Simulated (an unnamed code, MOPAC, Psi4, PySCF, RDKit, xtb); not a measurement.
Dimer: HCl (SMILES Cl) (first 2 atoms) with HCl (SMILES Cl); geometry from B3LYP-D3(BJ)/def2-TZVP.
(charge 0, multiplicity 1):
```json
[
 {"atom": "Cl", "x (Å)": "-0.1630", "y (Å)": "0.3794", "z (Å)": "-0.1016"},
 {"atom": "H", "x (Å)": "0.9635", "y (Å)": "-0.2287", "z (Å)": "-0.1961"},
 {"atom": "Cl", "x (Å)": "0.3786", "y (Å)": "0.1371", "z (Å)": "3.5999"},
 {"atom": "H", "x (Å)": "0.0056", "y (Å)": "0.3224", "z (Å)": "2.3810"}
]
```

| level | interaction energy (kcal/mol) | minus CCSD(T)/CBS(aug-cc-pV(T+d)Z, aug-cc-pV(Q+d)Z) | cost |
|---|---|---|---|
| UFF | 2.31 | 4.32 | - |
| PM7 | -1.27 | 0.74 | - |
| GFN1-xTB | -2.12 | -0.11 | - |
| GFN2-xTB | -2.26 | -0.25 | - |
| HF/3-21G (no counterpoise) | -1.53 | 0.48 | - |
| HF/6-31G* | -0.15 | 1.86 | - |
| HF/aug-cc-pV(D+d)Z | -0.13 | 1.88 | - |
| HF/aug-cc-pV(T+d)Z | -0.13 | 1.88 | - |
| HF/aug-cc-pV(Q+d)Z | -0.13 | 1.88 | - |
| SVWN5/def2-TZVPPD | -3.94 | -1.93 | ×0.8 |
| PBE-D3(BJ)/def2-TZVPPD | -2.58 | -0.57 | ×1 |
| PBE-D4/def2-TZVPPD | -2.54 | -0.53 | ×1 |
| BLYP-D3(BJ)/def2-TZVPPD | -2.24 | -0.23 | ×1 |
| BLYP-D4/def2-TZVPPD | -2.08 | -0.07 | ×1 |
| BP86/6-31G* (no counterpoise) | -1.59 | 0.42 | - |
| r2SCAN/def2-TZVPPD | -1.97 | 0.04 | ×2 |
| B3LYP/3-21G (no counterpoise) | -2.95 | -0.94 | - |
| B3LYP/6-31G* | -1.37 | 0.64 | - |
| B3LYP/6-311+G** (no counterpoise) | -1.43 | 0.58 | - |
| B3LYP/LANL2DZ (no counterpoise) | -1.95 | 0.06 | - |
| B3LYP-D3(BJ)/def2-TZVPPD | -2.26 | -0.25 | ×1 |
| B3LYP-D4/def2-TZVPPD | -2.09 | -0.08 | ×1 |
| PBE0/def2-TZVPPD | -1.74 | 0.27 | ×1 |
| PBE0-D3(BJ)/def2-TZVPPD | -2.34 | -0.33 | ×1 |
| BHLYP/def2-TZVPPD | -1.31 | 0.70 | ×2 |
| BHLYP-D3(BJ)/def2-TZVPPD | -2.15 | -0.14 | ×2 |
| BHLYP-D4/def2-TZVPPD | -2.06 | -0.05 | ×2 |
| M06-2X/6-31G* (no counterpoise) | -2.09 | -0.08 | - |
| CAM-B3LYP-D4/def2-TZVPPD | -2.10 | -0.09 | ×2 |
| wB97M-V/def2-TZVPPD | -1.85 | 0.16 | ×3 |
| B2PLYP-D3(BJ)/def2-TZVPPD | -1.98 | 0.03 | ×2 |
| B2PLYP-D4/def2-TZVPPD | -1.88 | 0.13 | ×2 |
| MP2/aug-cc-pV(T+d)Z | -2.06 | -0.05 | - |
| MP2/aug-cc-pV(Q+d)Z | -2.20 | -0.19 | - |
| SCS-MP2/aug-cc-pV(Q+d)Z | -1.66 | 0.35 | - |
| CCSD/aug-cc-pV(Q+d)Z | -1.59 | 0.42 | - |
| CCSD(T)/aug-cc-pV(T+d)Z | -1.76 | 0.25 | ×10 |
| CCSD(T)/aug-cc-pV(Q+d)Z | -1.90 | 0.11 | ×600* |
| CCSD(T)/CBS(aug-cc-pV(T+d)Z, aug-cc-pV(Q+d)Z) | -2.01 | 0.00 | ×600* |
| SAPT0/jun-cc-pV(D+d)Z | -1.18 | 0.83 | - |

 The comparison column counts from a level with limits of its own.

The rows run from -3.94 (SVWN5/def2-TZVPPD) to 2.31 kcal/mol (UFF). In aug-cc-pV(Q+d)Z the value moves HF -0.13, MP2 -2.20, CCSD -1.59, CCSD(T) -1.90, a shift of -1.77 from HF to CCSD(T). From aug-cc-pV(T+d)Z to aug-cc-pV(Q+d)Z CCSD(T) changes by -0.15. The dispersion term adds -0.60 in PBE0-D3(BJ), -0.83 in BHLYP-D3(BJ), -0.74 in BHLYP-D4. The 5 functionals in def2-TZVPPD without D3 or D4 span 2.63, from SVWN5 to BHLYP.

Counterpoise-corrected where a basis set is named; no monomer relaxation. Rows marked so take none. RDKit's UFF carries no charges.

Correlated levels freeze the cores. CBS: X⁻³ extrapolation of the correlation energy, Hartree–Fock from the larger set. Rows in 3-21G, 6-311+G**, 6-31G*, LANL2DZ carry no dispersion term and start afresh at each structure (6-31G* with six Cartesian d functions). LANL2DZ brings its own core potentials from Na on. The state that PM7 reach isn't checked; PM7 holds dispersion and hydrogen-bond terms.

Run with the unnamed code (Gaussian orbitals); MOPAC for PM7 (differences of heats of formation); Psi4 for SAPT; PySCF for 3-21G rows, 6-311+G** rows, 6-31G* rows, LANL2DZ rows, the dispersion terms; RDKit for the force fields; xtb for the GFN methods. Values without a source in brackets are computed.

Costs are rough ratios of core time to PBE/def2-TZVPPD (about 3 s over the structures, on one shared machine); a dash marks a level with no comparable run of its own. A star marks coupled-cluster runs past 200 virtual orbitals, where the program's memory plan changes under this machine's limit, so their costs aren't comparable with smaller runs.

The unnamed code is a program for electronic structure.
